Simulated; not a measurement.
Geometry (Å), basis def2-TZVP:
```xyz
8

C     -0.77521     0.08788    -0.00883
C      0.73521    -0.12071    -0.00768
H     -1.20492    -0.58131    -0.76297
H     -0.95388     1.09327    -0.31385
H     -1.15555    -0.08375     0.97449
H      1.01976    -1.12145     0.30919
H      1.24132     0.56064     0.77596
H      1.18035     0.12550    -0.95730
```

Output of a run of the program:

```
WARN dft: RAYON_NUM_THREADS=1 ignored (pool sized by the plan → 1); use --threads N
Functional definition: B3LYP
integrals: 0.02 GiB planned
624 factors; their error is unknown
mean field: 0.28 GiB planned
mean field evaluation 1: about -2158.1015 eV, gradient 3.5e1 eV
mean field evaluation 2: about -2155.7181 eV, gradient 4.0e1 eV
mean field evaluation 4: about -2163.9372 eV, gradient 5.9e0 eV
mean field evaluation 8: about -2164.1503 eV, gradient 1.1e-1 eV
mean field evaluation 16: about -2164.1344 eV, gradient 4.1e-3 eV
mean field evaluation 32: about -2163.7864 eV, gradient 3.3e0 eV
mean field -2164.13443337 eV, -79.5304735234 hartree, gradient 2.1e-5 eV, S^2 2.003305; 6 other end points of the search recorded, 0 dependent functions left out
the calculation of the forces begins
reference -2164.13468934 eV, -79.5304829301 hartree; 10, 8 occupied and 88, 90 virtual orbitals, 624 factors
relax step   1: F+E_penalty+E_count = -2164.28246185 eV  Δ(F+E_penalty+E_count) = +0.000e0 eV  max|allowed force component| = 4.435e0 eV/Å  Δτ_max = 0.0000 Å  (100 SCF iters, accepted)
these checks for a lower state are left out or cut short: starts, cluster_reference, orbital_swaps, neighbouring_geometries, increment
integrals: 0.02 GiB planned
624 factors; their error is unknown
mean field: 0.28 GiB planned
mean field -2164.91477092 eV, -79.5591503993 hartree, gradient 6.1e-5 eV, S^2 2.003609; 0 other end points of the search recorded, 0 dependent functions left out
the calculation of the forces begins
reference -2164.91501383 eV, -79.5591593262 hartree; 10, 8 occupied and 88, 90 virtual orbitals, 624 factors
relax step   2: F+E_penalty+E_count = -2165.06271756 eV  Δ(F+E_penalty+E_count) = -7.803e-1 eV  max|allowed force component| = 3.575e0 eV/Å  Δτ_max = 0.1064 Å  (41 SCF iters, accepted)
these checks for a lower state are left out or cut short: starts, cluster_reference, orbital_swaps, neighbouring_geometries, increment
integrals: 0.02 GiB planned
624 factors; their error is unknown
mean field: 0.28 GiB planned
mean field -2166.05829717 eV, -79.6011742140 hartree, gradient 6.4e-5 eV, S^2 2.005232; 0 other end points of the search recorded, 0 dependent functions left out
the calculation of the forces begins
reference -2166.05853117 eV, -79.6011828135 hartree; 10, 8 occupied and 88, 90 virtual orbitals, 624 factors
relax step   3: F+E_penalty+E_count = -2166.22614617 eV  Δ(F+E_penalty+E_count) = -1.163e0 eV  max|allowed force component| = 4.055e0 eV/Å  Δτ_max = 0.1968 Å  (34 SCF iters, accepted)
these checks for a lower state are left out or cut short: starts, cluster_reference, orbital_swaps, neighbouring_geometries, increment
integrals: 0.02 GiB planned
624 factors; their error is unknown
mean field: 0.28 GiB planned
mean field evaluation 64: about -2166.9288 eV, gradient 1.0e-2 eV
mean field -2166.91469938 eV, -79.6326464148 hartree, gradient 2.2e-5 eV, S^2 2.005514; 0 other end points of the search recorded, 0 dependent functions left out
the calculation of the forces begins
reference -2166.91493435 eV, -79.6326550496 hartree; 10, 8 occupied and 88, 90 virtual orbitals, 624 factors
relax step   4: F+E_penalty+E_count = -2167.08767644 eV  Δ(F+E_penalty+E_count) = -8.615e-1 eV  max|allowed force component| = 2.549e0 eV/Å  Δτ_max = 0.1947 Å  (33 SCF iters, accepted)
these checks for a lower state are left out or cut short: starts, cluster_reference, orbital_swaps, neighbouring_geometries, increment
integrals: 0.02 GiB planned
624 factors; their error is unknown
mean field: 0.28 GiB planned
mean field -2167.74851270 eV, -79.6632884892 hartree, gradient 8.6e-6 eV, S^2 2.004709; 0 other end points of the search recorded, 0 dependent functions left out
the calculation of the forces begins
reference -2167.74873872 eV, -79.6632967952 hartree; 10, 8 occupied and 88, 90 virtual orbitals, 624 factors
relax step   5: F+E_penalty+E_count = -2167.92013525 eV  Δ(F+E_penalty+E_count) = -8.325e-1 eV  max|allowed force component| = 1.608e0 eV/Å  Δτ_max = 0.1947 Å  (29 SCF iters, accepted)
these checks for a lower state are left out or cut short: starts, cluster_reference, orbital_swaps, neighbouring_geometries, increment
integrals: 0.02 GiB planned
[...]
624 factors; their error is unknown
mean field: 0.28 GiB planned
mean field -2168.59624440 eV, -79.6944420545 hartree, gradient 1.6e-5 eV, S^2 2.004088; 0 other end points of the search recorded, 0 dependent functions left out
the calculation of the forces begins
reference -2168.59649332 eV, -79.6944512020 hartree; 10, 8 occupied and 88, 90 virtual orbitals, 624 factors
relax step  19: F+E_penalty+E_count = -2168.73950321 eV  Δ(F+E_penalty+E_count) = -2.568e-4 eV  max|allowed force component| = 2.812e-3 eV/Å  Δτ_max = 0.0291 Å  (29 SCF iters, accepted)
these checks for a lower state are left out or cut short: starts, cluster_reference, orbital_swaps, neighbouring_geometries, increment
integrals: 0.02 GiB planned
624 factors; their error is unknown
mean field: 0.28 GiB planned
mean field -2168.59577711 eV, -79.6944248818 hartree, gradient 2.6e-5 eV, S^2 2.004106; 0 other end points of the search recorded, 0 dependent functions left out
the calculation of the forces begins
reference -2168.59602465 eV, -79.6944339786 hartree; 10, 8 occupied and 88, 90 virtual orbitals, 624 factors
relax step  20: F+E_penalty+E_count = -2168.73937468 eV  Δ(F+E_penalty+E_count) = +1.285e-4 eV  max|allowed force component| = 1.215e-1 eV/Å  Δτ_max = 0.0878 Å  (29 SCF iters, rejected (line search))
these checks for a lower state are left out or cut short: starts, cluster_reference, orbital_swaps, neighbouring_geometries, increment
integrals: 0.02 GiB planned
624 factors; their error is unknown
mean field: 0.28 GiB planned
mean field -2168.59622320 eV, -79.6944412753 hartree, gradient 1.7e-5 eV, S^2 2.004092; 0 other end points of the search recorded, 0 dependent functions left out
the calculation of the forces begins
reference -2168.59647132 eV, -79.6944503936 hartree; 10, 8 occupied and 88, 90 virtual orbitals, 624 factors
relax step  21: F+E_penalty+E_count = -2168.73968262 eV  Δ(F+E_penalty+E_count) = -1.794e-4 eV  max|allowed force component| = 1.589e-2 eV/Å  Δτ_max = 0.0428 Å  (29 SCF iters, accepted)
these checks for a lower state are left out or cut short: starts, cluster_reference, orbital_swaps, neighbouring_geometries, increment
integrals: 0.02 GiB planned
624 factors; their error is unknown
mean field: 0.28 GiB planned
mean field evaluation 192: about -2168.5961 eV, gradient 1.8e-4 eV
mean field -2168.59607800 eV, -79.6944359391 hartree, gradient 1.6e-5 eV, S^2 2.004093; 0 other end points of the search recorded, 0 dependent functions left out
the calculation of the forces begins
reference -2168.59632547 eV, -79.6944450335 hartree; 10, 8 occupied and 88, 90 virtual orbitals, 624 factors
relax step  22: F+E_penalty+E_count = -2168.73970176 eV  Δ(F+E_penalty+E_count) = -1.914e-5 eV  max|allowed force component| = 4.441e-2 eV/Å  Δτ_max = 0.0425 Å  (29 SCF iters, accepted)
these checks for a lower state are left out or cut short: starts, cluster_reference, orbital_swaps, neighbouring_geometries, increment
integrals: 0.02 GiB planned
624 factors; their error is unknown
mean field: 0.28 GiB planned
mean field -2168.59615858 eV, -79.6944389006 hartree, gradient 1.6e-5 eV, S^2 2.004093; 0 other end points of the search recorded, 0 dependent functions left out
the calculation of the forces begins
reference -2168.59640618 eV, -79.6944479996 hartree; 10, 8 occupied and 88, 90 virtual orbitals, 624 factors
relax step  23: F+E_penalty+E_count = -2168.73975100 eV  Δ(F+E_penalty+E_count) = -4.924e-5 eV  max|allowed force component| = 1.830e-2 eV/Å  Δτ_max = 0.0111 Å  (30 SCF iters, accepted)
these checks for a lower state are left out or cut short: starts, cluster_reference, orbital_swaps, neighbouring_geometries, increment
integrals: 0.02 GiB planned
624 factors; their error is unknown
mean field: 0.28 GiB planned
mean field -2168.59617151 eV, -79.6944393758 hartree, gradient 1.6e-5 eV, S^2 2.004088; 0 other end points of the search recorded, 0 dependent functions left out
the calculation of the forces begins
reference -2168.59641914 eV, -79.6944484758 hartree; 10, 8 occupied and 88, 90 virtual orbitals, 624 factors
relax step  24: F+E_penalty+E_count = -2168.73976773 eV  Δ(F+E_penalty+E_count) = -1.673e-5 eV  max|allowed force component| = 3.403e-3 eV/Å  Δτ_max = 0.0047 Å  (32 SCF iters, accepted)
these checks for a lower state are left out or cut short: starts, cluster_reference, orbital_swaps, neighbouring_geometries, increment
integrals: 0.02 GiB planned
624 factors; their error is unknown
mean field: 0.28 GiB planned
mean field -2168.59616830 eV, -79.6944392576 hartree, gradient 1.6e-5 eV, S^2 2.004089; 0 other end points of the search recorded, 0 dependent functions left out
the calculation of the forces begins
reference -2168.59641578 eV, -79.6944483526 hartree; 10, 8 occupied and 88, 90 virtual orbitals, 624 factors
relax step  25: F+E_penalty+E_count = -2168.73978253 eV  Δ(F+E_penalty+E_count) = -1.480e-5 eV  max|allowed force component| = 5.622e-3 eV/Å  Δτ_max = 0.0114 Å  (31 SCF iters, accepted)
these checks for a lower state are left out or cut short: starts, cluster_reference, orbital_swaps, neighbouring_geometries, increment
integrals: 0.02 GiB planned
624 factors; their error is unknown
mean field: 0.28 GiB planned
mean field -2168.59617692 eV, -79.6944395743 hartree, gradient 1.6e-5 eV, S^2 2.004089; 0 other end points of the search recorded, 0 dependent functions left out
the calculation of the forces begins
reference -2168.59642431 eV, -79.6944486660 hartree; 10, 8 occupied and 88, 90 virtual orbitals, 624 factors
relax step  26: F+E_penalty+E_count = -2168.73979098 eV  Δ(F+E_penalty+E_count) = -8.451e-6 eV  max|allowed force component| = 4.249e-3 eV/Å  Δτ_max = 0.0116 Å  (30 SCF iters, accepted)
these checks for a lower state are left out or cut short: starts, cluster_reference, orbital_swaps, neighbouring_geometries, increment
integrals: 0.02 GiB planned
624 factors; their error is unknown
mean field: 0.28 GiB planned
mean field evaluation 224: about -2168.6096 eV, gradient 2.9e-1 eV
mean field -2168.59620579 eV, -79.6944406355 hartree, gradient 1.6e-5 eV, S^2 2.004088; 0 other end points of the search recorded, 0 dependent functions left out
the calculation of the forces begins
reference -2168.59645322 eV, -79.6944497284 hartree; 10, 8 occupied and 88, 90 virtual orbitals, 624 factors
relax step  27: F+E_penalty+E_count = -2168.73979366 eV  Δ(F+E_penalty+E_count) = -2.672e-6 eV  max|allowed force component| = 1.393e-3 eV/Å  Δτ_max = 0.0050 Å  (31 SCF iters, accepted)
these checks for a lower state are left out or cut short: starts, cluster_reference, orbital_swaps, neighbouring_geometries, increment
integrals: 0.02 GiB planned
624 factors; their error is unknown
mean field: 0.28 GiB planned
mean field -2168.59625757 eV, -79.6944425384 hartree, gradient 2.2e-5 eV, S^2 2.004087; 0 other end points of the search recorded, 0 dependent functions left out
the calculation of the forces begins
reference -2168.59650511 eV, -79.6944516353 hartree; 10, 8 occupied and 88, 90 virtual orbitals, 624 factors
relax step  28: F+E_penalty+E_count = -2168.73979556 eV  Δ(F+E_penalty+E_count) = -1.904e-6 eV  max|allowed force component| = 9.076e-4 eV/Å  Δτ_max = 0.0044 Å  (22 SCF iters, accepted)
these checks for a lower state are left out or cut short: starts, cluster_reference, orbital_swaps, neighbouring_geometries, increment
integrals: 0.02 GiB planned
624 factors; their error is unknown
mean field: 0.28 GiB planned
mean field -2168.59630258 eV, -79.6944441926 hartree, gradient 2.1e-5 eV, S^2 2.004087; 0 other end points of the search recorded, 0 dependent functions left out
the calculation of the forces begins
reference -2168.59655021 eV, -79.6944532928 hartree; 10, 8 occupied and 88, 90 virtual orbitals, 624 factors
relax step  29: F+E_penalty+E_count = -2168.73979631 eV  Δ(F+E_penalty+E_count) = -7.506e-7 eV  max|allowed force component| = 3.094e-4 eV/Å  Δτ_max = 0.0025 Å  (22 SCF iters, accepted)
these checks for a lower state are left out or cut short: starts, cluster_reference, orbital_swaps, neighbouring_geometries, increment
integrals: 0.02 GiB planned
624 factors; their error is unknown
mean field: 0.28 GiB planned
mean field -2168.59634498 eV, -79.6944457506 hartree, gradient 2.6e-5 eV, S^2 2.004087; 0 other end points of the search recorded, 0 dependent functions left out
the calculation of the forces begins
reference -2168.59659267 eV, -79.6944548531 hartree; 10, 8 occupied and 88, 90 virtual orbitals, 624 factors
relax step  30: F+E_penalty+E_count = -2168.73979659 eV  Δ(F+E_penalty+E_count) = -2.831e-7 eV  max|allowed force component| = 1.736e-3 eV/Å  Δτ_max = 0.0023 Å  (22 SCF iters, accepted)
integrals: 0.02 GiB planned
624 factors; their error is unknown
mean field: 0.28 GiB planned
mean field evaluation 256: about -2168.6108 eV, gradient 1.9e-1 eV
mean field -2168.59634498 eV, -79.6944457506 hartree, gradient 2.5e-5 eV, S^2 2.004087; 1 other end points of the search recorded, 0 dependent functions left out
the calculation of the forces begins
reference -2168.59659267 eV, -79.6944548531 hartree; 10, 8 occupied and 88, 90 virtual orbitals, 624 factors
Total energy: -2168.74004429 eV, -79.6997266027 hartree
Atom 0 at    -0.612074     0.005966    -0.091867 Å, force    -0.000746     0.000904     0.000929 eV/Å
Atom 1 at     0.627554    -0.635696    -0.592338 Å, force    -0.000553    -0.000567     0.001386 eV/Å
Atom 2 at    -1.506645    -0.367867    -0.614029 Å, force     0.000752     0.000427     0.000583 eV/Å
Atom 3 at    -0.598767     1.088287    -0.240794 Å, force    -0.000009    -0.001736     0.000243 eV/Å
Atom 4 at    -0.771677    -0.191000     0.970950 Å, force     0.000067     0.000218    -0.001626 eV/Å
Atom 5 at     0.967248    -1.579467    -0.188836 Å, force    -0.000225     0.000211    -0.000159 eV/Å
Atom 6 at     0.831543     1.880869     2.218593 Å, force    -0.000048     0.000049    -0.000042 eV/Å
Atom 7 at     1.149893    -0.241012    -1.452665 Å, force     0.000762     0.000493    -0.001314 eV/Å
Dipole moment:    -0.063314     0.010593     0.001889 e Å
```

### Question
Write an input that produces this run.

### Answer
One answer among several that fit: 
Input:
```yaml
crystal:
  periodic: [false, false, false]
  atoms:
    - {symbol: C, position_ang: [-0.77521094, 0.08788086, -0.00883303]}
    - {symbol: C, position_ang: [0.73521002, -0.12071311, -0.00767691]}
    - {symbol: H, position_ang: [-1.20492123, -0.58131169, -0.76296660]}
    - {symbol: H, position_ang: [-0.95387747, 1.09326721, -0.31384816]}
    - {symbol: H, position_ang: [-1.15555387, -0.08374540, 0.97449354]}
    - {symbol: H, position_ang: [1.01975655, -1.12144591, 0.30918998]}
    - {symbol: H, position_ang: [1.24132322, 0.56064266, 0.77595876]}
    - {symbol: H, position_ang: [1.18034902, 0.12550498, -0.95730421]}
basis:
  gaussian:
    orbitals: def2-TZVP
hamiltonian:
  xc: b3lyp
  dispersion: d3bj
magnetization: {spin_polarized: true, initial_magnetization: 2}
relax: {f_tol: 0.002, max_steps: 150}
```
